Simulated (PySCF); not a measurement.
# Frontier orbitals and the lowest excitations

Trifluoroethylene, C2HF3.
SMILES with atom numbers: `[F:1][CH:2]=[C:3]([F:4])[F:5]` (hydrogens: H6 on C2)

Geometry (PBE0-D3(BJ)/def2-TZVP, Å), atoms numbered from 1 in this order:
```xyz
6
C2HF3 angstrom
F     -0.326    0.542   -1.655
C     -0.023   -0.274   -0.646
C      0.044    0.179    0.592
F     -0.169    1.418    0.953
F      0.339   -0.586    1.616
H      0.160   -1.307   -0.902
```

Computed, not measured: TDDFT CAM-B3LYP/aug-cc-pVTZ, vertical, gas phase, core orbitals frozen in the response in PySCF 2.14.0, density-fitted response routines. Isolated species at its PBE0-D3(BJ)/def2-TZVP geometry, gas phase.

Frontier orbitals with the atoms that hold most of them (Löwdin shares over 4%, at most four atoms; ? is withheld):

| orbital | ε (eV) | atoms |
| --- | --- | --- |
| HOMO-3 | -14.88 | F4 47%, F5 38%, C3 10% |
| HOMO-2 | -14.31 | F4 45%, F5 41%, C3 10% |
| HOMO-1 | -13.08 | ? |
| HOMO | ? | C2 34%, C3 29%, F1 14%, F5 10% |
| LUMO | 0.24 | ? |
| LUMO+1 | 0.95 | C2 46%, C3 40%, F5 5% |
| LUMO+2 | 1.18 | C2 46%, C3 35%, F1 6%, H6 4% |

Problem. Which atoms hold the LUMO, and with what shares?

Solution. H6 (bonded to C) 78%; C2 (bonded to C, F and H) 9%; C3 (bonded to C and 2 F) 8%. By element: hydrogen 78%, carbon 17%.

Problem. Which atoms hold the HOMO-1, and with what shares?

Solution. F1 (bonded to C) 54%; C2 (bonded to C, F and H) 24%; H6 (bonded to C) 10%; C3 (bonded to C and 2 F) 6%. By element: fluorine 54% or more, carbon 30%, hydrogen 10%.

Problem. What is the HOMO energy, and the HOMO–LUMO gap?

Solution. ε(HOMO) = -9.09 eV; the gap is 9.33 eV (0.3428 hartree).

Problem. How does S1 compare with the orbital gap of 9.33 eV?

Solution. S1 is at 6.37 eV (f = 0.019), 2.96 eV below the gap, made of HOMO→LUMO (69%), HOMO→LUMO+2 (16%). 

Next come S2 at 6.93 eV (f 0.0044), HOMO→LUMO+1 (36%), HOMO→LUMO+2 (27%), HOMO→LUMO (16%); S3 at 7.45 eV (f 0.0001), HOMO→LUMO+2 (44%), HOMO→LUMO+1 (41%); S4 at 7.55 eV (f 0.184), HOMO→LUMO+3 (98%); S5 at 8.17 eV (f 0.131), HOMO→LUMO+4 (97%).

Hardware: an Intel Xeon 6975P-C with one thread, shared host with 192 logical CPUs at a one-minute load of 114. Cost: 17 s of wall time, 0.90 GiB resident at most.
